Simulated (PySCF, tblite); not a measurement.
# C₂H₃Al: Lewis adducts, NMR shifts, part 2 of 4

tblite 0.8.0 and PySCF 2.14.0. Atoms count from 0. Earlier steps stand in the parts before.

### Step 10. Vibrational analysis with GFN2-xTB

What the job is given:

```
{"job": {"kind": "ir", "xc": "GFN2-xTB", "basis": "xTB"}, "charge": -1, "multiplicity": 1}
C      1.779725     0.572957     0.372402
C      0.679440     0.140975     0.105296
Al    -1.149387    -0.579428    -0.340586
H      2.743930     0.951630     0.607260
H     -2.158697     0.647508    -0.672590
H     -1.731907    -1.421365     0.919899
H     -1.054080    -1.556159    -1.634107
```

What it wrote:

```text
mode    cm-1     km/mol
  1     121.9      1.33
  2     122.3      1.32
  3     461.2      2.73
  4     464.0     77.64
  5     464.4     77.83
  6     657.1      4.48
  7     657.3      4.42
  8     763.7    455.61
  9     764.1    455.29
 10     811.7   1125.47
 11    1387.3    707.31
 12    1389.3    707.72
 13    1474.9    240.08
 14    2117.3      8.14
 15    3207.9    148.08
ZPE 88.909  H(298)-E 105.868  G(298)-E 20.527 kJ/mol  S 286.23 J/(mol K)
```

The strongest bands and the atoms that carry them (share of the mass-weighted mode):

| cm⁻¹ | km/mol | atoms |
| --- | --- | --- |
| 464 | 77.8 | H6 50 %, H5 29 %, C1 12 % |
| 764 | 455.6 | H4 53 %, H6 36 % |
| 764 | 455.3 | H5 58 %, H6 25 % |
| 812 | 1125.5 | H5 29 %, H6 29 %, H4 29 %, Al2 12 % |
| 1387 | 707.3 | H5 57 %, H6 37 % |
| 1389 | 707.7 | H4 61 %, H6 27 % |
| 1475 | 240.1 | H4 34 %, H6 33 %, H5 32 % |
| 3208 | 148.1 | H3 87 %, C0 12 % |

### Step 11. Optimising the geometry at PBE0-D3(BJ)/ma-def2-SVP

This step treats C2H4Al−, `C#[C][AlH3-]`.

Settings changed since step 10:

```diff
@@ -1,2 +1,2 @@
-{"job": {"kind": "ir", "xc": "GFN2-xTB", "basis": "xTB"}, "charge": -1, "multiplicity": 1}
+{"job": {"xc": "PBE0", "basis": "ma-def2-SVP", "d3": "d3bj", "grid": 1, "kind": "geom"}, "charge": -1, "multiplicity": 1}
 C      1.779725     0.572957     0.372402
```

What it wrote:

```text
step   0  E = -320.67091258  max force = 0.033013
step   1  E = -320.67200713  max force = 0.002640
step   2  E = -320.67206012  max force = 0.001036
step   3  E = -320.67206434  max force = 0.000217
optimisation converged
```

It took 5.7 s on 1 thread of Arm Neoverse V1, shared host.

Along the way:

| step | energy from step 0 (eV) | largest force component (eV/Å) |
| --- | --- | --- |
| 0 | 0.0000 | 1.6976 |
| 1 | -0.0298 | 0.1358 |
| 2 | -0.0312 | 0.0533 |
| 3 | -0.0313 | 0.0112 |

Close pairs (by a distance rule), those that changed most:

| bond | before (Å) | after (Å) | change (Å) |
| --- | --- | --- | --- |
| C0–C1 | 1.212 | 1.229 | +0.017 |
| Al2–H4 | 1.623 | 1.640 | +0.016 |
| Al2–H6 | 1.624 | 1.639 | +0.016 |
| Al2–H5 | 1.624 | 1.639 | +0.015 |
| C0–H3 | 1.062 | 1.075 | +0.013 |
| C1–Al2 | 2.016 | 2.010 | -0.005 |

The final coordinates are the input of the step that follows.

| at the end point | value |
| --- | --- |
| point group (found at 0.08 Å tolerance) | C3v |
| rotational constants (GHz, main isotopes) | 68.846, 4.249, 4.249 |

### Step 12. Single point (C2H4Al−): wB97X-D3(BJ)/ma-def2-TZVP

Geometry: PBE0-D3(BJ)/ma-def2-SVP.

What the job is given:

```
{"job": {"kind": "sp", "xc": "wB97X", "basis": "ma-def2-TZVP", "d3": "d3bj", "grid": 2}, "charge": -1, "multiplicity": 1}
C      1.773684     0.546439     0.394045
C      0.656897     0.114999     0.114970
Al    -1.170861    -0.576783    -0.356823
H      2.750419     0.924174     0.637653
H     -2.131667     0.709233    -0.690148
H     -1.747065    -1.415686     0.928279
H     -1.025015    -1.548395    -1.669312
```

What it wrote:

```text
coarse grid: 6280 points
cycle   1  E = -321.0857751506  dE = -2.141e-01  |g| = 3.548e-01  |ddm| = 2.407e+00
cycle   2  E = -321.1090313577  dE = -2.326e-02  |g| = 3.012e-01  |ddm| = 7.572e-01
cycle   3  E = -321.1307519190  dE = -2.172e-02  |g| = 8.079e-02  |ddm| = 2.682e-01
cycle   4  E = -321.1323235316  dE = -1.572e-03  |g| = 2.651e-02  |ddm| = 1.035e-01
cycle   5  E = -321.1325256979  dE = -2.022e-04  |g| = 2.892e-03  |ddm| = 4.188e-02
cycle   6  E = -321.1325311058  dE = -5.408e-06  |g| = 7.087e-04  |ddm| = 1.652e-02
final grid: 55800 points
cycle   7  E = -321.1279960917  dE = -1.317e-05  |g| = 2.541e-03  |ddm| = 6.405e-02
cycle   8  E = -321.1279964891  dE = -3.974e-07  |g| = 1.332e-03  |ddm| = 6.572e-03
cycle   9  E = -321.1279966636  dE = -1.745e-07  |g| = 4.178e-04  |ddm| = 1.428e-03
cycle  10  E = -321.1279967050  dE = -4.148e-08  |g| = 1.263e-04  |ddm| = 3.195e-04
cycle  11  E = -321.1279967094  dE = -4.343e-09  |g| = 1.304e-05  |ddm| = 2.859e-04
converged SCF energy = -321.1279967094
```

It took 3 s on 1 thread of Arm Neoverse V1, shared host; peak memory 0.52 GiB.

### Step 13. Relaxing the molecule with GFN2-xTB

This step treats C₂H₃AlF−, `C#[C][AlH2-][F]`.

What the job is given:

```
{"job": {"kind": "relax", "xc": "GFN2-xTB", "basis": "xTB"}, "charge": -1, "multiplicity": 1}
C      1.778900     0.510700     0.320000
C      0.586400     0.180400     0.167800
Al    -1.212900    -0.370100    -0.019000
H      2.785400     0.837200     0.427600
H     -2.171200     0.493900    -0.953800
H     -1.754700    -1.647000     0.743500
F     -0.849400    -1.394700    -1.540100
```

What it wrote:

```text
step      E/eV     max force
  0    -321.85951    5.126
  1    -321.90017   11.493
  2    -322.52084    2.256
  3    -322.66447    1.751
  4    -322.74509    1.740
  5    -322.89915    0.923
  6    -322.92404    0.550
  7    -322.93755    0.320
  8    -322.94287    0.354
  9    -322.95187    0.385
 10    -322.95764    0.252
 11    -322.95968    0.111
 12    -322.96015    0.081
 13    -322.96064    0.094
 14    -322.96190    0.176
 15    -322.96413    0.272
 16    -322.96731    0.315
 17    -322.97088    0.269
 18    -322.97383    0.147
 19    -322.97502    0.128
 20    -322.97637    0.129
 21    -322.97805    0.128
 22    -322.97945    0.093
 23    -322.98063    0.104
 24    -322.98192    0.223
 25    -322.98242    0.192
 26    -322.98386    0.174
 27    -322.98430    0.099
 28    -322.98453    0.039
 29    -322.98466    0.065
 30    -322.98506    0.125
 31    -322.98525    0.105
 32    -322.98540    0.050
 33    -322.98547    0.020
 34    -322.98551    0.024
 35    -322.98553    0.026
 36    -322.98556    0.020
 37    -322.98559    0.018
 38    -322.98561    0.018
 39    -322.98561    0.009
```

Along the way: (not every step is listed)

| step | energy from step 0 (eV) | largest force (eV/Å) |
| --- | --- | --- |
| 0 | 0.0000 | 5.1265 |
| 1 | -0.0407 | 11.4927 |
| 2 | -0.6613 | 2.2562 |
| 3 | -0.8050 | 1.7509 |
| 4 | -0.8856 | 1.7397 |
| 5 | -1.0396 | 0.9227 |
| 6 | -1.0645 | 0.5503 |
| 7 | -1.0780 | 0.3203 |
| 8 | -1.0834 | 0.3536 |
| 10 | -1.0981 | 0.2525 |
| 12 | -1.1006 | 0.0815 |
| 14 | -1.1024 | 0.1759 |
| 16 | -1.1078 | 0.3154 |
| 18 | -1.1143 | 0.1468 |
| 20 | -1.1169 | 0.1286 |
| 22 | -1.1199 | 0.0935 |
| 24 | -1.1224 | 0.2233 |
| 26 | -1.1243 | 0.1741 |
| 28 | -1.1250 | 0.0394 |
| 30 | -1.1255 | 0.1246 |
| 32 | -1.1259 | 0.0501 |
| 34 | -1.1260 | 0.0236 |
| 35 | -1.1260 | 0.0261 |
| 36 | -1.1261 | 0.0204 |
| 37 | -1.1261 | 0.0183 |
| 38 | -1.1261 | 0.0183 |
| 39 | -1.1261 | 0.0090 |

Close pairs (by a distance rule), those that changed most:

| bond | before (Å) | after (Å) | change (Å) |
| --- | --- | --- | --- |
| Al2–F6 | 1.870 | 1.695 | -0.174 |
| C1–Al2 | 1.891 | 2.016 | +0.125 |
| C0–C1 | 1.247 | 1.211 | -0.036 |
| Al2–H5 | 1.583 | 1.604 | +0.022 |
| Al2–H4 | 1.593 | 1.605 | +0.011 |
| C0–H3 | 1.064 | 1.062 | -0.002 |

The end geometry stands in the next job.

### Step 14. Harmonic vibrations with GFN2-xTB

What the job is given:

```
{"job": {"kind": "ir", "xc": "GFN2-xTB", "basis": "xTB"}, "charge": -1, "multiplicity": 1}
C      1.781531     0.567165     0.364074
C      0.696930     0.117295     0.069101
Al    -1.142831    -0.589151    -0.356399
H      2.734178     0.959498     0.620373
H     -2.139761     0.616090    -0.714901
H     -1.711591    -1.451199     0.871389
F     -1.055994    -1.609385    -1.707704
```

What it wrote:

```text
mode    cm-1     km/mol
  1      93.1      0.10
  2     124.2      0.75
  3     226.4      7.99
  4     460.8     16.40
  5     485.0    187.54
  6     492.8      8.20
  7     630.1     12.43
  8     652.6     10.52
  9     660.6     33.80
 10     751.5    798.47
 11     804.4    467.72
 12    1451.3    754.06
 13    1532.6    311.02
 14    2125.6      6.20
 15    3214.2    144.48
ZPE 81.976  H(298)-E 100.466  G(298)-E 5.749 kJ/mol  S 317.68 J/(mol K)
```

The strongest bands and the atoms that carry them (share of the mass-weighted mode):

| cm⁻¹ | km/mol | atoms |
| --- | --- | --- |
| 461 | 16.4 | Al2 37 %, C0 27 %, C1 24 % |
| 485 | 187.5 | H5 32 %, H4 32 %, Al2 19 %, C1 13 % |
| 661 | 33.8 | H3 79 %, C0 18 % |
| 752 | 798.5 | H4 33 %, H5 33 %, Al2 25 % |
| 804 | 467.7 | H5 44 %, H4 44 %, Al2 10 % |
| 1451 | 754.1 | H4 49 %, H5 47 % |
| 1533 | 311.0 | H5 50 %, H4 48 % |
| 3214 | 144.5 | H3 87 %, C0 12 % |

### Step 15. Geometry optimisation at PBE0-D3(BJ)/ma-def2-SVP

This step treats C₂H₃AlF−, `C#[C][AlH2-][F]`.

Settings changed since step 14:

```diff
@@ -1,2 +1,2 @@
-{"job": {"kind": "ir", "xc": "GFN2-xTB", "basis": "xTB"}, "charge": -1, "multiplicity": 1}
+{"job": {"xc": "PBE0", "basis": "ma-def2-SVP", "d3": "d3bj", "grid": 1, "kind": "geom"}, "charge": -1, "multiplicity": 1}
 C      1.781531     0.567165     0.364074
```

What it wrote:

```text
step   0  E = -419.84456373  max force = 0.034899
step   1  E = -419.84673149  max force = 0.004330
step   2  E = -419.84687933  max force = 0.000717
step   3  E = -419.84688377  max force = 0.000242
optimisation converged
```

It took 8.8 s on 1 thread of Arm Neoverse V1, shared host.

Relaxation path:

| step | energy from step 0 (eV) | largest force component (eV/Å) |
| --- | --- | --- |
| 0 | 0.0000 | 1.7946 |
| 1 | -0.0590 | 0.2227 |
| 2 | -0.0630 | 0.0369 |
| 3 | -0.0631 | 0.0124 |

Distances of close pairs at the start and the end, largest changes first:

| bond | before (Å) | after (Å) | change (Å) |
| --- | --- | --- | --- |
| Al2–F6 | 1.695 | 1.741 | +0.045 |
| Al2–H4 | 1.605 | 1.631 | +0.026 |
| Al2–H5 | 1.604 | 1.631 | +0.026 |
| C0–C1 | 1.211 | 1.228 | +0.018 |
| C0–H3 | 1.062 | 1.075 | +0.014 |
| C1–Al2 | 2.016 | 2.004 | -0.012 |

The final coordinates are the input of the step that follows.

| at the end point | value |
| --- | --- |
| point group (found at 0.08 Å tolerance) | Cs |
| rotational constants (GHz, main isotopes) | 15.704, 2.940, 2.570 |

### Step 16. Single point (C2H3AlF−): wB97X-D3(BJ)/ma-def2-TZVP

Geometry: PBE0-D3(BJ)/ma-def2-SVP.

What the job is given:

```
{"job": {"kind": "sp", "xc": "wB97X", "basis": "ma-def2-TZVP", "d3": "d3bj", "grid": 2}, "charge": -1, "multiplicity": 1}
C      1.778593     0.550791     0.352607
C      0.670706     0.103523     0.066910
Al    -1.164277    -0.585077    -0.350248
H      2.750545     0.939834     0.597821
H     -2.127115     0.677517    -0.723311
H     -1.708174    -1.440829     0.926904
F     -1.037502    -1.637085    -1.731170
```

What it wrote:

```text
coarse grid: 6744 points
cycle   1  E = -420.4105085390  dE = -1.370e-01  |g| = 7.070e-01  |ddm| = 2.499e+00
cycle   2  E = -420.4040435375  dE =  6.465e-03  |g| = 8.722e-01  |ddm| = 1.233e+00
cycle   3  E = -420.5159342420  dE = -1.119e-01  |g| = 5.152e-02  |ddm| = 5.228e-01
cycle   4  E = -420.5167731566  dE = -8.389e-04  |g| = 2.431e-02  |ddm| = 1.434e-01
cycle   5  E = -420.5169517968  dE = -1.786e-04  |g| = 4.051e-03  |ddm| = 5.315e-02
cycle   6  E = -420.5169570640  dE = -5.267e-06  |g| = 3.472e-03  |ddm| = 1.506e-02
cycle   7  E = -420.5169597405  dE = -2.676e-06  |g| = 4.152e-04  |ddm| = 4.217e-03
final grid: 62032 points
cycle   8  E = -420.5147616085  dE = -4.164e-05  |g| = 7.346e-03  |ddm| = 6.872e-02
cycle   9  E = -420.5147601261  dE =  1.482e-06  |g| = 7.946e-03  |ddm| = 8.820e-03
cycle  10  E = -420.5147681254  dE = -7.999e-06  |g| = 4.638e-04  |ddm| = 3.527e-03
cycle  11  E = -420.5147681525  dE = -2.704e-08  |g| = 1.007e-04  |ddm| = 5.862e-04
cycle  12  E = -420.5147681549  dE = -2.424e-09  |g| = 3.341e-05  |ddm| = 2.176e-04
converged SCF energy = -420.5147681549
```

It took 4.7 s on 1 thread of Arm Neoverse V1, shared host; peak memory 0.6 GiB.

### Step 17. Single point (F−): wB97X-D3(BJ)/ma-def2-TZVP

Geometry: atom.

What the job is given:

```
{"job": {"kind": "sp", "xc": "wB97X", "basis": "ma-def2-TZVP", "d3": "d3bj", "grid": 2}, "charge": -1, "multiplicity": 1}
F      0.000000     0.000000     0.000000
```

What it wrote:

```text
coarse grid: 1088 points
cycle   1  E = -99.7557400434  dE = -1.675e-01  |g| = 8.588e-01  |ddm| = 3.142e-01
cycle   2  E = -99.5238041199  dE =  2.319e-01  |g| = 1.560e+00  |ddm| = 1.054e+00
cycle   3  E = -99.8983767673  dE = -3.746e-01  |g| = 3.705e-02  |ddm| = 6.287e-01
cycle   4  E = -99.8984817645  dE = -1.050e-04  |g| = 2.227e-02  |ddm| = 2.067e-02
cycle   5  E = -99.8985418293  dE = -6.006e-05  |g| = 2.316e-03  |ddm| = 7.109e-03
cycle   6  E = -99.8985426133  dE = -7.840e-07  |g| = 4.470e-04  |ddm| = 1.677e-03
final grid: 11608 points
cycle   7  E = -99.9019326177  dE = -6.035e-06  |g| = 5.580e-03  |ddm| = 4.595e-03
cycle   8  E = -99.9019292089  dE =  3.409e-06  |g| = 7.401e-03  |ddm| = 4.338e-03
cycle   9  E = -99.9019366312  dE = -7.422e-06  |g| = 1.349e-04  |ddm| = 2.555e-03
cycle  10  E = -99.9019366339  dE = -2.628e-09  |g| = 1.018e-05  |ddm| = 5.765e-05
converged SCF energy = -99.9019366339
```


### Step 18. Relaxing the molecule with GFN2-xTB

This step treats C₅H₁₂AlN, `C#[C][AlH2-][N+](C)(C)C`.

What the job is given:

```
{"job": {"kind": "relax", "xc": "GFN2-xTB", "basis": "xTB"}, "charge": 0, "multiplicity": 1}
C      1.778900     0.510700     0.320000
C      0.586400     0.180400     0.167800
Al    -1.212900    -0.370100    -0.019000
H      2.785400     0.837200     0.427600
H     -2.171200     0.493900    -0.953800
H     -1.754700    -1.647000     0.743500
N     -1.734000     0.796400     1.541800
C     -0.572600     0.821400     2.423500
C     -2.865200     0.151000     2.163000
C     -2.055200     2.087100     1.020900
H     -0.746100     1.426000     3.327100
H     -0.341500    -0.216300     2.741700
H      0.276000     1.221600     1.899000
H     -3.241700     0.704400     3.051000
H     -3.710000     0.105600     1.443000
H     -2.623300    -0.862800     2.501500
H     -2.341700     2.831900     1.802100
H     -2.877900     2.002700     0.291200
H     -1.175600     2.505600     0.492100
```

What it wrote:

```text
step      E/eV     max force
  0    -564.33620    4.763
  1    -564.25043   10.093
  2    -564.59111    1.082
  3    -564.64534    0.925
  4    -564.82736    0.758
  5    -564.86191    0.820
  6    -564.91358    0.709
  7    -564.94497    0.546
  8    -564.97120    0.462
  9    -564.99023    0.401
 10    -565.00430    0.255
 11    -565.01081    0.157
 12    -565.01513    0.157
 13    -565.02039    0.189
 14    -565.02702    0.223
 15    -565.03405    0.206
 16    -565.03960    0.176
 17    -565.04321    0.121
 18    -565.04607    0.131
 19    -565.04950    0.142
 20    -565.05292    0.161
 21    -565.05555    0.130
 22    -565.05764    0.124
 23    -565.05985    0.135
 24    -565.06263    0.202
 25    -565.06586    0.196
 26    -565.06915    0.141
 27    -565.07256    0.154
 28    -565.07685    0.146
 29    -565.08263    0.214
 30    -565.08886    0.189
 31    -565.09376    0.151
 32    -565.09679    0.139
 33    -565.09812    0.358
 34    -565.09989    0.114
 35    -565.10149    0.105
 36    -565.10542    0.148
 37    -565.10743    0.180
 38    -565.11174    0.147
 39    -565.11429    0.128
 40    -565.11574    0.086
 41    -565.11653    0.103
 42    -565.11715    0.113
 43    -565.11782    0.078
 44    -565.11890    0.059
 45    -565.11974    0.082
 46    -565.12057    0.068
 47    -565.12135    0.074
 48    -565.12237    0.080
 49    -565.12360    0.090
 50    -565.12474    0.082
 51    -565.12557    0.057
 52    -565.12632    0.064
 53    -565.12723    0.077
 54    -565.12823    0.088
 55    -565.12903    0.069
 56    -565.12957    0.065
 57    -565.13012    0.061
 58    -565.13096    0.103
 59    -565.13215    0.124
 60    -565.13341    0.140
 61    -565.13438    0.108
 62    -565.13503    0.061
 63    -565.13554    0.070
 64    -565.13608    0.073
 65    -565.13675    0.087
 66    -565.13751    0.077
 67    -565.13821    0.083
 68    -565.13878    0.108
 69    -565.13926    0.069
 70    -565.13971    0.048
 71    -565.14009    0.060
 72    -565.14049    0.045
 73    -565.14075    0.047
 74    -565.14103    0.053
 75    -565.14146    0.068
 76    -565.14218    0.086
 77    -565.14320    0.082
 78    -565.14433    0.077
 79    -565.14541    0.077
 80    -565.14658    0.086
 81    -565.14798    0.119
 82    -565.14917    0.095
 83    -565.15048    0.121
 84    -565.15149    0.107
 85    -565.15209    0.058
 86    -565.15239    0.040
 87    -565.15268    0.040
 88    -565.15282    0.034
 89    -565.15295    0.032
 90    -565.15306    0.025
 91    -565.15315    0.018
 92    -565.15322    0.016
 93    -565.15328    0.021
 94    -565.15335    0.024
 95    -565.15346    0.021
 96    -565.15355    0.018
 97    -565.15364    0.029
 98    -565.15372    0.034
 99    -565.15384    0.056
100    -565.15400    0.064
101    -565.15416    0.071
102    -565.15429    0.052
103    -565.15438    0.035
104    -565.15450    0.029
105    -565.15466    0.035
106    -565.15480    0.032
107    -565.15489    0.046
108    -565.15494    0.017
109    -565.15499    0.017
110    -565.15506    0.019
111    -565.15514    0.020
112    -565.15519    0.019
113    -565.15522    0.020
114    -565.15526    0.021
115    -565.15530    0.032
116    -565.15534    0.020
117    -565.15536    0.013
118    -565.15537    0.006
```

Relaxation path: (not every step is listed) (the energy doesn't fall at every step)

| step | energy from step 0 (eV) | largest force (eV/Å) |
| --- | --- | --- |
| 0 | 0.0000 | 4.7627 |
| 1 | 0.0858 | 10.0935 |
| 2 | -0.2549 | 1.0818 |
| 3 | -0.3091 | 0.9252 |
| 4 | -0.4912 | 0.7582 |
| 5 | -0.5257 | 0.8204 |
| 6 | -0.5774 | 0.7088 |
| 7 | -0.6088 | 0.5460 |
| 8 | -0.6350 | 0.4624 |
| 18 | -0.7099 | 0.1310 |
| 28 | -0.7407 | 0.1463 |
| 38 | -0.7755 | 0.1474 |
| 48 | -0.7862 | 0.0804 |
| 58 | -0.7948 | 0.1034 |
| 68 | -0.8026 | 0.1078 |
| 78 | -0.8081 | 0.0769 |
| 88 | -0.8166 | 0.0336 |
| 98 | -0.8175 | 0.0344 |
| 108 | -0.8187 | 0.0166 |
| 113 | -0.8190 | 0.0196 |
| 114 | -0.8191 | 0.0213 |
| 115 | -0.8191 | 0.0322 |
| 116 | -0.8191 | 0.0203 |
| 117 | -0.8192 | 0.0134 |
| 118 | -0.8192 | 0.0065 |

Distances of close pairs at the start and the end, largest changes first:

| bond | before (Å) | after (Å) | change (Å) |
| --- | --- | --- | --- |
| C1–Al2 | 1.891 | 1.967 | +0.076 |
| Al2–N6 | 2.017 | 2.055 | +0.038 |
| C0–C1 | 1.247 | 1.212 | -0.034 |
| N6–C9 | 1.428 | 1.452 | +0.024 |
| Al2–H4 | 1.593 | 1.571 | -0.023 |
| C9–H16 | 1.117 | 1.095 | -0.021 |
| C8–H14 | 1.111 | 1.090 | -0.021 |
| C7–H11 | 1.110 | 1.090 | -0.020 |

The final coordinates are the input of the step that follows.

[end of part 2 of 4]
